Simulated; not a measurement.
**Nudged elastic band run: C$_{2}$H$_{7}$NO$_{2}$**

Input file:

```yaml
crystal:
  periodic: [false, false, false]
  atoms:
    - { symbol: C, position_ang: [-0.469811, -0.17648, 1.42091] }
    - { symbol: "N", position_ang: [0.184955, -0.836702, 0.280382] }
    - { symbol: C, position_ang: [0.423461, -0.007545, -0.872524] }
    - { symbol: O, position_ang: [-0.800434, 0.333942, -1.514434] }
    - { symbol: O, position_ang: [1.045897, 1.218751, -0.533] }
    - { symbol: H, position_ang: [0.140653, 0.623946, 1.896084] }
    - { symbol: H, position_ang: [-1.410314, 0.287056, 1.06698] }
    - { symbol: H, position_ang: [-0.72736, -0.936232, 2.185324] }
    - { symbol: H, position_ang: [1.053667, -1.305038, 0.562738] }
    - { symbol: H, position_ang: [1.081008, -0.598091, -1.565786] }
    - { symbol: H, position_ang: [-1.288462, -0.505046, -1.637276] }
    - { symbol: H, position_ang: [0.84374, 1.84624, -1.255499] }
basis:
  gaussian: { orbitals: def2-SVP }
hamiltonian:
  xc: blyp
  dispersion: d4
neb:
  order_check: false
  images: 5
  f_tol: 0.05
  max_iterations: 60
  final_atoms:
    - { symbol: C, position_ang: [-1.13373053, -0.09779963, 1.19407127] }
    - { symbol: "N", position_ang: [0.19215076, -0.67532753, 0.92663026] }
    - { symbol: C, position_ang: [0.60506367, 0.0415609, -1.77154102] }
    - { symbol: O, position_ang: [-0.45923392, 0.58319097, -1.98693085] }
    - { symbol: O, position_ang: [1.7502247, 0.70708571, -1.43921222] }
    - { symbol: H, position_ang: [-1.24421903, 0.43665561, 2.17047482] }
    - { symbol: H, position_ang: [-1.8962675, -0.90340582, 1.17086599] }
    - { symbol: H, position_ang: [0.41267638, -1.40915372, 1.6132354] }
    - { symbol: H, position_ang: [0.92529227, 0.03847374, 1.03275919] }
    - { symbol: H, position_ang: [0.81527732, -1.04936143, -1.84279012] }
    - { symbol: H, position_ang: [-1.39358645, 0.61160084, 0.38200529] }
    - { symbol: H, position_ang: [1.50335234, 1.66128135, -1.41566901] }
  initial_path:
    images:
      - { positions_ang: [[-0.469811, -0.17648, 1.42091], [0.184955, -0.836702, 0.280382], [0.423461, -0.007545, -0.872524], [-0.800434, 0.333942, -1.514434], [1.045897, 1.218751, -0.533], [0.140653, 0.623946, 1.896084], [-1.410314, 0.287056, 1.06698], [-0.72736, -0.936232, 2.185324], [1.053667, -1.305038, 0.562738], [1.081008, -0.598091, -1.565786], [-1.288462, -0.505046, -1.637276], [0.84374, 1.84624, -1.255499]] }
      - { positions_ang: [[-0.47262801, -0.1467464, 1.42286603], [0.17285921, -0.8259045, 0.30781863], [0.40724582, -0.01591619, -0.86184828], [-0.77222324, 0.2833054, -1.51625908], [1.02266253, 1.2113625, -0.53251249], [0.12352645, 0.68170161, 1.85912767], [-1.4278791, 0.31011181, 1.07192387], [-0.68930623, -1.08770068, 1.87929117], [1.05980709, -1.21631016, 0.6323824], [1.08461684, -0.59229207, -1.53064479], [-1.33787222, -0.44222926, -1.40844255], [0.90619084, 1.78541894, -1.28980359]] }
      - { positions_ang: [[-0.47544501, -0.1170128, 1.42482206], [0.16076341, -0.815107, 0.33525526], [0.39103064, -0.02428738, -0.85117257], [-0.74401248, 0.23266879, -1.51808415], [0.99942807, 1.20397401, -0.53202497], [0.10639991, 0.73945722, 1.82217133], [-1.4454442, 0.33316762, 1.07686775], [-0.65125245, -1.23916936, 1.57325835], [1.06594718, -1.12758232, 0.70202679], [1.08822569, -0.58649314, -1.49550358], [-1.38728244, -0.37941252, -1.17960909], [0.96864169, 1.72459788, -1.32410817]] }
      - { positions_ang: [[-0.47826202, -0.0872792, 1.42677809], [0.14866762, -0.8043095, 0.36269189], [0.37481547, -0.03265857, -0.84049685], [-0.71580171, 0.18203219, -1.51990923], [0.9761936, 1.19658551, -0.53153746], [0.08927336, 0.79721283, 1.785215], [-1.4630093, 0.35622343, 1.08181162], [-0.61319868, -1.39063804, 1.26722552], [1.07208728, -1.03885447, 0.77167119], [1.09183453, -0.58069421, -1.46036237], [-1.43669267, -0.31659579, -0.95077564], [1.03109253, 1.66377681, -1.35841276]] }
      - { positions_ang: [[-0.69675152, -0.09078601, 1.34920915], [0.163162, -0.76131551, 0.55067135], [0.45156487, -0.00791875, -1.15084491], [-0.63027912, 0.31575178, -1.6755831], [1.23420396, 1.03341891, -0.83409571], [-0.3552241, 0.67702709, 1.91363494], [-1.6074287, -0.06365298, 1.11149641], [-0.27124033, -1.39680993, 1.38256215], [1.02315561, -0.67974507, 0.85870052], [0.9996488, -0.73691661, -1.58783829], [-1.42232393, -0.00719691, -0.50651533], [1.18851247, 1.66294499, -1.37749817]] }
      - { positions_ang: [[-0.91524103, -0.09429282, 1.27164021], [0.17765638, -0.71832152, 0.7386508], [0.52831427, 0.01682108, -1.46119296], [-0.54475652, 0.44947137, -1.83125697], [1.49221433, 0.87025231, -1.13665396], [-0.79972157, 0.55684135, 2.04205488], [-1.7518481, -0.4835294, 1.1411812], [0.07071803, -1.40298183, 1.49789877], [0.97422394, -0.32063566, 0.94572986], [0.90746306, -0.89313902, -1.71531421], [-1.40795519, 0.30220197, -0.06225502], [1.3459324, 1.66211317, -1.39658359]] }
      - { positions_ang: [[-1.13373053, -0.09779963, 1.19407127], [0.19215076, -0.67532753, 0.92663026], [0.60506367, 0.0415609, -1.77154102], [-0.45923392, 0.58319097, -1.98693085], [1.7502247, 0.70708571, -1.43921222], [-1.24421903, 0.43665561, 2.17047482], [-1.8962675, -0.90340582, 1.17086599], [0.41267638, -1.40915372, 1.6132354], [0.92529227, 0.03847374, 1.03275919], [0.81527732, -1.04936143, -1.84279012], [-1.39358645, 0.61160084, 0.38200529], [1.50335234, 1.66128135, -1.41566901]] }
```

Run as:

```bash
$ dft run input.yaml --threads 2 --pin off --max-ram 3072MiB --backend cpu --events-out ev --progress --plain --runs-dir out
```

Output, in part (warnings, iteration lines):

```
NEB end point (image 0): max|allowed force component| = 1.823e-2 eV/Å (the criterion of neb.relax_end_points is 1.000e-2)
NEB end point (image 6): max|allowed force component| = 1.153e-2 eV/Å (the criterion of neb.relax_end_points is 1.000e-2)
NEB iter   1: max|band force component| = 9.450e0 eV/Å  barrier→ = 8.1285 eV  barrier← = 8.4745 eV  Δτ_max = 0.2000 Å  (204 SCF iters)
NEB iter   2: max|band force component| = 3.986e0 eV/Å  barrier→ = 4.7209 eV  barrier← = 5.0669 eV  Δτ_max = 0.2000 Å  (172 SCF iters)
NEB iter   3: max|band force component| = 5.317e0 eV/Å  barrier→ = 3.7560 eV  barrier← = 4.1020 eV  Δτ_max = 0.1017 Å  (170 SCF iters)
NEB iter   4: max|band force component| = 2.236e0 eV/Å  barrier→ = 3.4777 eV  barrier← = 3.8237 eV  Δτ_max = 0.2000 Å  (158 SCF iters)
NEB iter   5: max|band force component| = 2.324e0 eV/Å  barrier→ = 2.8261 eV  barrier← = 3.1721 eV  Δτ_max = 0.2000 Å  (169 SCF iters)
NEB iter   6: max|band force component| = 2.452e0 eV/Å  barrier→ = 2.5807 eV  barrier← = 2.9267 eV  Δτ_max = 0.0996 Å  (170 SCF iters)
NEB iter   7: max|band force component| = 1.768e0 eV/Å  barrier→ = 2.6705 eV  barrier← = 3.0165 eV  Δτ_max = 0.1026 Å  (152 SCF iters)
NEB iter   8: max|band force component| = 1.934e0 eV/Å  barrier→ = 2.3578 eV  barrier← = 2.7038 eV  Δτ_max = 0.0995 Å  (159 SCF iters)
NEB iter   9: max|band force component| = 1.793e0 eV/Å  barrier→ = 1.9239 eV  barrier← = 2.2699 eV  Δτ_max = 0.1008 Å  (151 SCF iters)
NEB iter  10: max|band force component| = 1.586e0 eV/Å  barrier→ = 1.6597 eV  barrier← = 2.0057 eV  Δτ_max = 0.1018 Å  (154 SCF iters)
NEB iter  11: max|band force component| = 1.157e0 eV/Å  barrier→ = 1.3540 eV  barrier← = 1.6999 eV  Δτ_max = 0.1990 Å  (152 SCF iters)
NEB iter  12: max|band force component| = 2.236e0 eV/Å  barrier→ = 1.0453 eV  barrier← = 1.3913 eV  Δτ_max = 0.1002 Å  (168 SCF iters)
NEB iter  13: max|band force component| = 7.560e-1 eV/Å  barrier→ = 1.1090 eV  barrier← = 1.4550 eV  Δτ_max = 0.1959 Å  (157 SCF iters)
NEB iter  14: max|band force component| = 3.305e0 eV/Å  barrier→ = 0.9601 eV  barrier← = 1.3061 eV  Δτ_max = 0.1047 Å  (175 SCF iters)
NEB iter  15: max|band force component| = 9.251e-1 eV/Å  barrier→ = 0.8407 eV  barrier← = 1.1867 eV  Δτ_max = 0.1991 Å  (151 SCF iters)
NEB iter  16: max|band force component| = 1.929e0 eV/Å  barrier→ = 0.7372 eV  barrier← = 1.0832 eV  CI = image 4  Δτ_max = 0.1972 Å  (155 SCF iters)
NEB iter  17: max|band force component| = 1.738e0 eV/Å  barrier→ = 0.7907 eV  barrier← = 1.1367 eV  CI = image 4  Δτ_max = 0.1946 Å  (160 SCF iters)
NEB iter  18: max|band force component| = 2.292e0 eV/Å  barrier→ = 0.9615 eV  barrier← = 1.3075 eV  CI = image 4  Δτ_max = 0.2000 Å  (158 SCF iters)
NEB iter  19: max|band force component| = 2.801e0 eV/Å  barrier→ = 1.3522 eV  barrier← = 1.6982 eV  CI = image 4  Δτ_max = 0.2000 Å  (163 SCF iters)
NEB iter  20: max|band force component| = 3.916e0 eV/Å  barrier→ = 2.2961 eV  barrier← = 2.6421 eV  CI = image 4  Δτ_max = 0.2000 Å  (158 SCF iters)
NEB iter  21: max|band force component| = 3.643e0 eV/Å  barrier→ = 2.7095 eV  barrier← = 3.0555 eV  CI = image 4  Δτ_max = 0.1988 Å  (156 SCF iters)
NEB iter  22: max|band force component| = 3.371e0 eV/Å  barrier→ = 3.5497 eV  barrier← = 3.8957 eV  CI = image 4  Δτ_max = 0.1996 Å  (159 SCF iters)
NEB iter  23: max|band force component| = 4.429e0 eV/Å  barrier→ = 4.2586 eV  barrier← = 4.6046 eV  CI = image 4  Δτ_max = 0.2000 Å  (165 SCF iters)
NEB iter  24: max|band force component| = 1.081e0 eV/Å  barrier→ = 3.6185 eV  barrier← = 3.9645 eV  CI = image 4  Δτ_max = 0.1183 Å  (171 SCF iters)
NEB iter  25: max|band force component| = 9.995e-1 eV/Å  barrier→ = 3.4991 eV  barrier← = 3.8451 eV  CI = image 4  Δτ_max = 0.1945 Å  (158 SCF iters)
NEB iter  26: max|band force component| = 3.083e-1 eV/Å  barrier→ = 3.4621 eV  barrier← = 3.8081 eV  CI = image 4  Δτ_max = 0.1459 Å  (159 SCF iters)
NEB iter  27: max|band force component| = 6.736e-1 eV/Å  barrier→ = 3.4401 eV  barrier← = 3.7861 eV  CI = image 4  Δτ_max = 0.0725 Å  (151 SCF iters)
NEB iter  28: max|band force component| = 1.104e-1 eV/Å  barrier→ = 3.4299 eV  barrier← = 3.7759 eV  CI = image 4  Δτ_max = 0.0741 Å  (157 SCF iters)
NEB iter  29: max|band force component| = 2.448e-1 eV/Å  barrier→ = 3.4291 eV  barrier← = 3.7751 eV  CI = image 4  Δτ_max = 0.0369 Å  (154 SCF iters)
NEB iter  30: max|band force component| = 1.693e-1 eV/Å  barrier→ = 3.4288 eV  barrier← = 3.7748 eV  CI = image 4  Δτ_max = 0.0734 Å  (157 SCF iters)
NEB iter  31: max|band force component| = 2.347e-1 eV/Å  barrier→ = 3.4286 eV  barrier← = 3.7745 eV  CI = image 4  Δτ_max = 0.1407 Å  (157 SCF iters)
NEB iter  32: max|band force component| = 5.135e-1 eV/Å  barrier→ = 3.4283 eV  barrier← = 3.7743 eV  CI = image 4  Δτ_max = 0.0723 Å  (160 SCF iters)
NEB iter  33: max|band force component| = 4.704e-1 eV/Å  barrier→ = 3.4281 eV  barrier← = 3.7741 eV  CI = image 4  Δτ_max = 0.0733 Å  (157 SCF iters)
NEB iter  34: max|band force component| = 1.311e-1 eV/Å  barrier→ = 3.4280 eV  barrier← = 3.7739 eV  CI = image 4  Δτ_max = 0.1480 Å  (156 SCF iters)
NEB iter  35: max|band force component| = 1.499e-1 eV/Å  barrier→ = 3.4278 eV  barrier← = 3.7738 eV  CI = image 4  Δτ_max = 0.0736 Å  (152 SCF iters)
NEB iter  36: max|band force component| = 1.360e-1 eV/Å  barrier→ = 3.4277 eV  barrier← = 3.7737 eV  CI = image 4  Δτ_max = 0.0735 Å  (155 SCF iters)
NEB iter  37: max|band force component| = 1.064e-1 eV/Å  barrier→ = 3.4274 eV  barrier← = 3.7734 eV  CI = image 4  Δτ_max = 0.0735 Å  (148 SCF iters)
NEB iter  38: max|band force component| = 7.757e-2 eV/Å  barrier→ = 3.4274 eV  barrier← = 3.7733 eV  CI = image 4  Δτ_max = 0.0736 Å  (147 SCF iters)
NEB iter  39: max|band force component| = 7.186e-2 eV/Å  barrier→ = 3.4272 eV  barrier← = 3.7732 eV  CI = image 4  Δτ_max = 0.0736 Å  (147 SCF iters)
NEB iter  40: max|band force component| = 9.476e-2 eV/Å  barrier→ = 3.4271 eV  barrier← = 3.7731 eV  CI = image 4  Δτ_max = 0.0368 Å  (147 SCF iters)
NEB iter  41: max|band force component| = 9.161e-2 eV/Å  barrier→ = 3.4269 eV  barrier← = 3.7729 eV  CI = image 4  Δτ_max = 0.0367 Å  (150 SCF iters)
NEB iter  42: max|band force component| = 9.651e-2 eV/Å  barrier→ = 3.4267 eV  barrier← = 3.7727 eV  CI = image 4  Δτ_max = 0.0734 Å  (151 SCF iters)
NEB iter  43: max|band force component| = 1.240e-1 eV/Å  barrier→ = 3.4264 eV  barrier← = 3.7724 eV  CI = image 4  Δτ_max = 0.1458 Å  (146 SCF iters)
NEB iter  44: max|band force component| = 1.621e-1 eV/Å  barrier→ = 3.4259 eV  barrier← = 3.7719 eV  CI = image 4  Δτ_max = 0.1456 Å  (153 SCF iters)
NEB iter  45: max|band force component| = 2.313e-1 eV/Å  barrier→ = 3.4251 eV  barrier← = 3.7711 eV  CI = image 4  Δτ_max = 0.1456 Å  (153 SCF iters)
NEB iter  46: max|band force component| = 2.510e-1 eV/Å  barrier→ = 3.4238 eV  barrier← = 3.7698 eV  CI = image 4  Δτ_max = 0.1467 Å  (151 SCF iters)
NEB iter  47: max|band force component| = 2.691e-1 eV/Å  barrier→ = 3.4218 eV  barrier← = 3.7678 eV  CI = image 4  Δτ_max = 0.2000 Å  (152 SCF iters)
NEB iter  48: max|band force component| = 3.610e-1 eV/Å  barrier→ = 3.4199 eV  barrier← = 3.7659 eV  CI = image 4  Δτ_max = 0.2000 Å  (158 SCF iters)
NEB iter  49: max|band force component| = 3.202e-1 eV/Å  barrier→ = 3.4176 eV  barrier← = 3.7636 eV  CI = image 4  Δτ_max = 0.1394 Å  (149 SCF iters)
NEB iter  50: max|band force component| = 2.212e-1 eV/Å  barrier→ = 3.4155 eV  barrier← = 3.7615 eV  CI = image 4  Δτ_max = 0.2000 Å  (151 SCF iters)
NEB iter  51: max|band force component| = 2.332e-1 eV/Å  barrier→ = 3.4149 eV  barrier← = 3.7609 eV  CI = image 4  Δτ_max = 0.1997 Å  (159 SCF iters)
NEB iter  52: max|band force component| = 2.981e-1 eV/Å  barrier→ = 3.4147 eV  barrier← = 3.7606 eV  CI = image 4  Δτ_max = 0.0996 Å  (158 SCF iters)
NEB iter  53: max|band force component| = 1.561e-1 eV/Å  barrier→ = 3.4146 eV  barrier← = 3.7606 eV  CI = image 4  Δτ_max = 0.0994 Å  (148 SCF iters)
NEB iter  54: max|band force component| = 1.391e-1 eV/Å  barrier→ = 3.4145 eV  barrier← = 3.7605 eV  CI = image 4  Δτ_max = 0.0994 Å  (136 SCF iters)
NEB iter  55: max|band force component| = 1.995e-1 eV/Å  barrier→ = 3.4144 eV  barrier← = 3.7604 eV  CI = image 4  Δτ_max = 0.1002 Å  (153 SCF iters)
NEB iter  56: max|band force component| = 2.267e-1 eV/Å  barrier→ = 3.4143 eV  barrier← = 3.7603 eV  CI = image 4  Δτ_max = 0.1735 Å  (153 SCF iters)
NEB iter  57: max|band force component| = 3.016e-1 eV/Å  barrier→ = 3.4143 eV  barrier← = 3.7603 eV  CI = image 4  Δτ_max = 0.0880 Å  (154 SCF iters)
NEB iter  58: max|band force component| = 8.096e-2 eV/Å  barrier→ = 3.4143 eV  barrier← = 3.7602 eV  CI = image 4  Δτ_max = 0.1409 Å  (153 SCF iters)
NEB iter  59: max|band force component| = 8.453e-2 eV/Å  barrier→ = 3.4143 eV  barrier← = 3.7602 eV  CI = image 4  Δτ_max = 0.0706 Å  (155 SCF iters)
NEB iter  60: max|band force component| = 6.145e-2 eV/Å  barrier→ = 3.4143 eV  barrier← = 3.7602 eV  CI = image 4  Δτ_max = 0.0707 Å  (138 SCF iters)
Error: NEB band did not converge after 60 iterations: max|band force component| = 6.14e-2 eV/Å (threshold 5.0e-2); raise `neb.max_iterations` in a new run, which can start from the last band evaluated (`neb.initial_path`, with `crystal.atoms` and `neb.final_atoms` set to its first and last images), …
```

It did not converge within its limit. The band didn't meet its force threshold, so its energies are provisional: the largest band force was still 0.06 eV/Å, and over the last iterations the top stayed at 3.41 eV. Neighbouring images lie up to 2.6 Å apart, so the band is torn or far too coarse. The orbitals stay closed-shell, which can raise the energy where a bond breaks towards radicals; this wasn't checked here.

Final band (atoms are numbered from 1 in the order of the input):

```
image  path coordinate (Å)  energy (kcal/mol)  C1–H8 (Å)  N2–C3 (Å)  O4–H11 (Å)
    0                 0.00                0.0       1.11       1.44        0.98
    1                 2.63                5.7       1.11       1.45        0.98
    2                 5.25                2.5       1.12       1.42        0.98
    3                 7.89               -0.2       1.12       1.46        0.98
    4                10.52               78.7       1.44       1.60        1.01
    5                11.68               -3.5       2.05       2.45        1.95
    6                12.85               -8.0       2.07       2.82        2.55
```

Run time: 9.1 min on 2 threads of Arm Neoverse V1, on a shared host, peak memory 0.14 GiB.
